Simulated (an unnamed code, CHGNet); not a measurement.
Elastic constant C12 (GPa) of 25 elemental metals, computed with the machine-learned potential CHGNet 0.3.0 (trained on PBE and PBE+U data) and with PBE (PAW; the unnamed code). The set holds measured phases with no doubt noted on the run or the magnetic state but for the caveats below. 5 more of the class have both values but aren't in it, for one of these reasons: built or high-temperature cells, doubts on the run or the magnetic state, unlike cells, values of zero, layered or molecular crystals. Solids without a value at one level (not run, failed, or a magnetic order lost), or held back for tests, aren't counted.

All rows, in order of the shift (worked out from unrounded values):

| solid | CHGNet 0.3.0 | PBE | shift (%) |
|---|---|---|---|
| bcc Rb | 11.3 | 2.63 | -77 |
| bcc Ba | 20.9 | 7.26 | -65 |
| hcp Zn | 75.2 | 39.0 | -48 |
| hcp Hf | 129 | 69.5 | -46 |
| bcc K | 5.67 | 3.42 | -40 |
| hcp Os | 354 | 220 | -38 |
| hcp Y | 39.2 | 25.0 | -36 |
| α-phase Ga | 40.9 | 26.3 | -36 |
| fcc Cu | 176 | 123 | -30 |
| fcc Ir | 309 | 229 | -26 |
| hcp Mg | 30.6 | 24.2 | -21 |
| hcp Zr | 76.9 | 65.0 | -15.4 |
| fcc Ni | 179 | 157 | -12.7 |
| fcc Rh | 200 | 179 | -10.2 |
| hcp Lu | 31.1 | 28.9 | -6.9 |
| fcc Pt | 230 | 219 | -4.7 |
| fcc Sr | 9.61 | 9.82 | +2.2 |
| fcc Ca | 13.9 | 14.9 | +6.5 |
| fcc Pd | 139 | 152 | +9.5 |
| bcc Li | 10.4 | 13.1 | +26 |
| fcc Al | 47.3 | 64.6 | +37 |
| fcc Ag | 57.3 | 81.0 | +42 |
| fcc Au | 91.4 | 131 | +43 |
| fcc Pb | 24.7 | 35.7 | +45 |
| hcp Tl | 16.2 | 24.4 | +50 |

The shift from CHGNet 0.3.0 to PBE has a median of -12.7 %, and eight in ten lie between -47 % and +42 %; PBE is the larger in 9 of 25. Each level is at its own cell, so the shift holds the change of volume too.

The unnamed code's runs of these crystals have no spin polarisation, but for fcc Ni.

Density-functional runs with spin start from parallel moments for fcc Ni.

Spin–orbit coupling is left out, also for the solids with elements from indium on (fcc Pt, hcp Os, bcc Ba, hcp Tl, fcc Ir, hcp Hf, fcc Pb, hcp Lu, fcc Au); its size isn't shown.

Each level is taken at its own relaxed cell. The unnamed code's density-functional and Hartree–Fock values are scalar-relativistic unless marked +SOC, with PAW data made under PBE.
